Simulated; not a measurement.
# CH2O3+ (doublet): energies up the ladder, part 2 of 2

The task, for CH2O3+ (doublet): energies up the ladder. Charge +1. Spin multiplicity 2.

Gaussian bases. Earlier steps stand in the parts before.

### Step 7. Single point, B3LYP-D4/def2-TZVPP

The input, input.yaml:

```yaml
crystal:
  periodic: [false, false, false]
  atoms:
    - { symbol: O, position_ang: [-0.00911278, 1.28472477, 0.1657133] }
    - { symbol: C, position_ang: [-0.00116409, 0.01801296, 0.00230707] }
    - { symbol: O, position_ang: [1.08861549, -0.63364226, -0.05394889] }
    - { symbol: O, position_ang: [-1.08274172, -0.63996963, -0.11035702] }
    - { symbol: H, position_ang: [1.90384028, -0.10764549, 0.03487772] }
    - { symbol: H, position_ang: [-1.90452718, -0.11874035, -0.06406219] }
magnetization:
  spin_polarized: true
  initial_magnetization: 1
total_charge: 1
basis:
  gaussian: { orbitals: def2-TZVPP }
hamiltonian:
  xc: { name: B3LYP }
  dispersion: d4
```

Launch:

```bash
$ dft run input.yaml --threads 4 --pin off --max-ram 10240MiB --backend cpu --events-out ev --progress --plain --runs-dir out
```

Standard output:

```text
Warning: RAYON_NUM_THREADS=4 ignored (pool sized by the plan → 4); use --threads N
Engine: dft, x86_64-unknown-linux-gnu
Functional definition: B3LYP
  parameter a0 = 0.2
  parameter ax = 0.72
  parameter ac = 0.81
  exchange = (1 - a0 - ax)*slater_x + ax*b88_x + a0*exact_x
  correlation = (1 - ac)*vwn_rpa_c + ac*lyp_c
751 factors; their error is unknown
mean field evaluation 1: about -7193.1650 eV, gradient 6.0e1 eV
mean field evaluation 2: about -7180.3140 eV, gradient 8.4e1 eV
mean field evaluation 4: about -7203.3743 eV, gradient 4.8e0 eV
mean field evaluation 8: about -7203.4460 eV, gradient 1.2e-1 eV
mean field evaluation 16: about -7203.4599 eV, gradient 2.2e-4 eV
mean field -7203.45987517 eV, -264.7222677320 hartree, gradient 3.3e-5 eV, S^2 0.754027; 2 other end points of the search recorded, 0 dependent functions left out
reference -7203.46004358 eV, -264.7222739210 hartree; 16, 15 occupied and 136, 137 virtual orbitals, 751 factors
Total energy: -7203.55402558 eV, -264.7257276956 hartree
```

It took 1.7 s on 4 threads of Intel Xeon 6975P-C (Granite Rapids), shared host; peak memory 0.33 GiB.

### Step 8. Single point, wB97M-V/def2-TZVPP

input.yaml: that of step 7 with these lines changed.

```diff
@@ -16,3 +16,2 @@
 hamiltonian:
-  xc: { name: B3LYP }
-  dispersion: d4
+  xc: { name: wB97M-V }
```

Launch:

```bash
$ dft run input.yaml --threads 4 --pin off --max-ram 10240MiB --backend cpu --events-out ev --progress --plain --runs-dir out
```

Standard output (excerpt; [...] marks lines left out):

```text
Warning: RAYON_NUM_THREADS=4 ignored (pool sized by the plan → 4); use --threads N
[...]
Functional definition: wB97M-V
[...]
  gx(w, u) = 1 - cx + cx01*u + cx10*w
  gss(w, u) = css00 + css04*u^4 + css10*w + css20*w^2 + css43*w^4*u^3
  gos(w, u) = cos00 + cos10*w + (cos20 + cos21*u)*w^2 + (cos60 + cos61*u)*w^6
[...]
      + integral(e_c_pw_mod_opposite_spin*gos(b97_w_opposite, b97_u_opposite)) + vv10(b, c)
751 factors; their error is unknown
162 factors; integrals over basis functions are off by at most 6.5e-6 eV
[...]
mean field -7201.48143878 eV, -264.6495615358 hartree, gradient 3.3e-5 eV, S^2 0.754106; 2 other end points of the search recorded, 0 dependent functions left out
reference -7201.48146551 eV, -264.6495625182 hartree; 16, 15 occupied and 136, 137 virtual orbitals, 751 factors
Total energy: -7201.48146551 eV, -264.6495625182 hartree
```

Wall time 5.4 s (4 threads of Intel Xeon 6975P-C (Granite Rapids), shared host); peak memory 0.58 GiB.

### Step 9. Single point, B2PLYP/def2-TZVPP

input.yaml: that of step 8 with these lines changed.

```diff
@@ -16,2 +16,2 @@
 hamiltonian:
-  xc: { name: wB97M-V }
+  xc: { name: B2PLYP }
```

Launch:

```bash
$ dft run input.yaml --threads 4 --pin off --max-ram 10240MiB --backend cpu --events-out ev --progress --plain --runs-dir out
```

Standard output (excerpt; [...] marks lines left out):

```text
Warning: RAYON_NUM_THREADS=4 ignored (pool sized by the plan → 4); use --threads N
[...]
Functional definition: B2PLYP
[...]
977 factors; integrals over basis functions are off by at most 1.0e-3 eV
[...]
mean field -7191.68290611 eV, -264.2894721018 hartree, gradient 7.6e-6 eV, S^2 0.755818; 2 other end points of the search recorded, 0 dependent functions left out
4 core orbitals not correlated: weight in the atoms' cores, before any rotation towards them, 1.000 or more for the frozen orbitals, at most 0.000 for the correlated occupied ones
reference -7191.68301027 eV, -264.2894759296 hartree; 12, 11 occupied and 136, 137 virtual orbitals, 977 factors
second order -25.95084192 eV of doubles, -0.00000000 eV of singles
Total energy: -7198.68973759 eV, -264.5469684092 hartree
```

It took 2.4 s on 4 threads of Intel Xeon 6975P-C (Granite Rapids), shared host; peak memory 0.36 GiB.

### Step 10. Single point, LDA/def2-TZVPP

input.yaml: that of step 9 with these lines changed.

```diff
@@ -16,2 +16,2 @@
 hamiltonian:
-  xc: { name: B2PLYP }
+  xc: lda
```

Launch:

```bash
$ dft run input.yaml --threads 4 --pin off --max-ram 10240MiB --backend cpu --events-out ev --progress --plain --runs-dir out
```

Standard output:

```text
Warning: RAYON_NUM_THREADS=4 ignored (pool sized by the plan → 4); use --threads N
[... 1 set-up line as earlier in the session ...]
Functional definition: SPW92
  exchange = slater_x
  correlation = pw_c
751 factors; their error is unknown
mean field evaluation 1: about -7137.6463 eV, gradient 6.6e1 eV
mean field evaluation 2: about -7096.6163 eV, gradient 1.2e2 eV
mean field evaluation 4: about -7149.9920 eV, gradient 1.1e1 eV
mean field evaluation 8: about -7150.4327 eV, gradient 1.7e-1 eV
mean field evaluation 16: about -7150.4244 eV, gradient 2.1e-4 eV
mean field evaluation 32: about -7149.6995 eV, gradient 1.3e-1 eV
mean field -7150.42435620 eV, -262.7732483586 hartree, gradient 2.4e-5 eV, S^2 0.752834; 4 other end points of the search recorded, 0 dependent functions left out
reference -7150.42437738 eV, -262.7732491370 hartree; 16, 15 occupied and 136, 137 virtual orbitals, 751 factors
Total energy: -7150.42437738 eV, -262.7732491370 hartree
```

Wall time 1 s (4 threads of Intel Xeon 6975P-C (Granite Rapids), shared host); peak memory 0.26 GiB.

### Step 11. Single point, PBE0-D4/def2-SVP

input.yaml: that of step 10 with these lines changed.

```diff
@@ -14,4 +14,5 @@
 basis:
-  gaussian: { orbitals: def2-TZVPP }
+  gaussian: { orbitals: def2-SVP }
 hamiltonian:
-  xc: lda
+  xc: pbe0
+  dispersion: d4
```

Launch:

```bash
$ dft run input.yaml --threads 4 --pin off --max-ram 10240MiB --backend cpu --events-out ev --progress --plain --runs-dir out
```

Standard output:

```text
Warning: RAYON_NUM_THREADS=4 ignored (pool sized by the plan → 4); use --threads N
[... 2 set-up lines as earlier in the session ...]
  parameter a = 0.25
[... 2 set-up lines as earlier in the session ...]
  exchange = (1 - a)*pbe_x(kappa = kappa, mu = beta*pi^2/3) + a*exact_x
[... 1 set-up line as earlier in the session ...]
637 factors; integrals over basis functions are off by at most 1.5e-3 eV
mean field evaluation 1: about -7179.8027 eV, gradient 4.7e1 eV
mean field evaluation 2: about -7174.1394 eV, gradient 6.2e1 eV
mean field evaluation 4: about -7187.1502 eV, gradient 2.6e0 eV
mean field evaluation 8: about -7187.3961 eV, gradient 1.2e-1 eV
mean field evaluation 16: about -7187.3961 eV, gradient 4.0e-5 eV
mean field -7187.39613193 eV, -264.1319360564 hartree, gradient 2.6e-5 eV, S^2 0.754017; 2 other end points of the search recorded, 0 dependent functions left out
reference -7187.39614439 eV, -264.1319365144 hartree; 16, 15 occupied and 50, 51 virtual orbitals, 637 factors
Total energy: -7187.44372166 eV, -264.1336849465 hartree
```

Run time: 0.75 s. Hardware: 4 threads of Intel Xeon 6975P-C (Granite Rapids), shared host; peak memory 0.15 GiB.

### Step 12. Single point, PBE-D4/def2-SVP

input.yaml: that of step 11 with these lines changed.

```diff
@@ -16,3 +16,3 @@
 hamiltonian:
-  xc: pbe0
+  xc: pbe
   dispersion: d4
```

Launch:

```bash
$ dft run input.yaml --threads 4 --pin off --max-ram 10240MiB --backend cpu --events-out ev --progress --plain --runs-dir out
```

Standard output (excerpt; [...] marks lines left out):

```text
Warning: RAYON_NUM_THREADS=4 ignored (pool sized by the plan → 4); use --threads N
[... 6 set-up lines as earlier in the session ...]
703 factors; their error is unknown
mean field evaluation 1: about -7177.0230 eV, gradient 5.6e1 eV
mean field evaluation 2: about -7142.9232 eV, gradient 1.0e2 eV
mean field evaluation 4: about -7187.3493 eV, gradient 9.3e0 eV
mean field evaluation 8: about -7187.7065 eV, gradient 1.1e-1 eV
mean field evaluation 16: about -7187.6792 eV, gradient 5.8e-5 eV
mean field evaluation 32: about -7186.9813 eV, gradient 4.4e-3 eV
mean field -7187.67917883 eV, -264.1423378379 hartree, gradient 1.0e-5 eV, S^2 0.752597; 4 other end points of the search recorded, 0 dependent functions left out
reference -7187.67919570 eV, -264.1423384580 hartree; 16, 15 occupied and 50, 51 virtual orbitals, 703 factors
Total energy: -7187.73754557 eV, -264.1444827763 hartree
```

It took 0.73 s on 4 threads of Intel Xeon 6975P-C (Granite Rapids), shared host; peak memory 0.14 GiB.

### Step 13. Single point, CCSD(T)/def2-TZVPP

input.yaml: that of step 12 with these lines changed.

```diff
@@ -14,5 +14,6 @@
 basis:
-  gaussian: { orbitals: def2-SVP }
-hamiltonian:
-  xc: pbe
-  dispersion: d4
+  gaussian: { orbitals: def2-TZVPP }
+correlation:
+  method: ccsd_t
+scf:
+  omitted_lower_state_checks: [cluster_reference]
```

Launch:

```bash
$ dft run input.yaml --threads 4 --pin off --max-ram 10240MiB --backend cpu --events-out ev --progress --plain --runs-dir out
```

Standard output (excerpt; [...] marks lines left out):

```text
Warning: RAYON_NUM_THREADS=4 ignored (pool sized by the plan → 4); use --threads N
[...]
Functional definition: HF
[...]
977 factors; integrals over basis functions are off by at most 1.0e-3 eV
[...]
mean field -7168.08817471 eV, -263.4223817158 hartree, gradient 3.3e-6 eV, S^2 0.758922; 4 other end points of the search recorded, 0 dependent functions left out
4 core orbitals not correlated: weight in the atoms' cores, before any rotation towards them, 1.000 or more for the frozen orbitals, at most 0.000 for the correlated occupied ones
reference -7168.08817471 eV, -263.4223817158 hartree; 12, 11 occupied and 136, 137 virtual orbitals, 977 factors
second order -21.35063861 eV of doubles, -0.00000000 eV of singles
cycle   1  -21.20154277 eV  change    1.5e-1 eV  update   1.1e-1
[...]
cycle  12  -21.84037013 eV  change   -9.5e-6 eV  update   8.8e-6
perturbative correction -0.85161713 eV, -0.0312963522 hartree
Total energy: -7190.78016197 eV, -264.2562968664 hartree
Checks for a lower state left out: cluster_reference
```

It took 23 s on 4 threads of Intel Xeon 6975P-C (Granite Rapids), shared host; peak memory 3 GiB.

### Step 14. Single point, MP2/def2-QZVPP

input.yaml: that of step 13 with these lines changed.

```diff
@@ -14,5 +14,5 @@
 basis:
-  gaussian: { orbitals: def2-TZVPP }
+  gaussian: { orbitals: def2-QZVPP.json }
 correlation:
-  method: ccsd_t
+  method: mp2
 scf:
```

Launch:

```bash
$ dft run input.yaml --threads 4 --pin off --max-ram 10240MiB --backend cpu --events-out ev --progress --plain --runs-dir out
```

Standard output (excerpt; [...] marks lines left out):

```text
Warning: RAYON_NUM_THREADS=4 ignored (pool sized by the plan → 4); use --threads N
[...]
[... 1 set-up line as earlier in the session ...]
[...]
1821 factors; integrals over basis functions are off by at most 1.1e-3 eV
[...]
mean field -7168.40901028 eV, -263.4341722055 hartree, gradient 1.4e-6 eV, S^2 0.759127; 4 other end points of the search recorded, 0 dependent functions left out
4 core orbitals not correlated: weight in the atoms' cores, before any rotation towards them, 1.000 or more for the frozen orbitals, at most 0.000 for the correlated occupied ones
reference -7168.40901028 eV, -263.4341722055 hartree; 12, 11 occupied and 272, 273 virtual orbitals, 1821 factors
second order -23.08073048 eV of doubles, -0.00000000 eV of singles
Total energy: -7191.48974076 eV, -264.2823734060 hartree
Checks for a lower state left out: cluster_reference
```

It took 11 s on 4 threads of Intel Xeon 6975P-C (Granite Rapids), shared host; peak memory 0.99 GiB.

### Step 15. Extrapolation to the basis-set limit

CCSD(T)/CBS estimate, frozen core: MP2 correlation extrapolated, CCSD(T) less MP2 from the smaller set, from def2-TZVPP and def2-QZVPP: mean field -7168.4532 eV, total -7194.1568 eV. The exponents are 7.88 (mean field) and 2.97 (correlation).

### Step 16. Geometries side by side

```
             level  O1–C2 (Å)  C2–O3 (Å)  C2–O4 (Å)  rotational constants (MHz)  highest frequency (cm⁻¹)  CPU time
PBE0-D4/def2-TZVPP     1.2772     1.2710     1.2710        12616, 11219, 5938.3                      3709      36 s
```

Constants are for the commonest isotopes at the equilibrium geometry; times are CPU times of the relaxations.

### Step 17. Total energies

```
               level  energy (eV)  CPU time
   PBE-D4/def2-TZVPP   -7196.2266     5.5 s
r2SCAN-D4/def2-TZVPP   -7200.2089     6.7 s
 B3LYP-D4/def2-TZVPP   -7203.5540     5.9 s
  wB97M-V/def2-TZVPP   -7201.4815      20 s
   B2PLYP/def2-TZVPP   -7198.6897     8.6 s
      LDA/def2-TZVPP   -7150.4244     3.4 s
    PBE0-D4/def2-SVP   -7187.4437     2.4 s
     PBE-D4/def2-SVP   -7187.7375     2.3 s
  CCSD(T)/def2-TZVPP   -7190.7802      86 s
      MP2/def2-QZVPP   -7191.4897      40 s
         CCSD(T)/CBS   -7194.1568         -
```

### Step 18. Outcome

This closing draws on all 2 parts.

| quantity | value |
| --- | --- |
| O1–C2 at PBE0-D4/def2-TZVPP | 1.277 Å |
| C2–O3 at PBE0-D4/def2-TZVPP | 1.271 Å |
| C2–O4 at PBE0-D4/def2-TZVPP | 1.271 Å |
| frequencies at PBE0-D4/def2-TZVPP | 408 to 3709 cm⁻¹ |
| energy at CCSD(T)/CBS | -7194.157 eV |

What this shows: No mode is imaginary, so the geometry is a minimum. These totals serve in differences with atoms or fragments at the same level; alone they don't rank the methods.
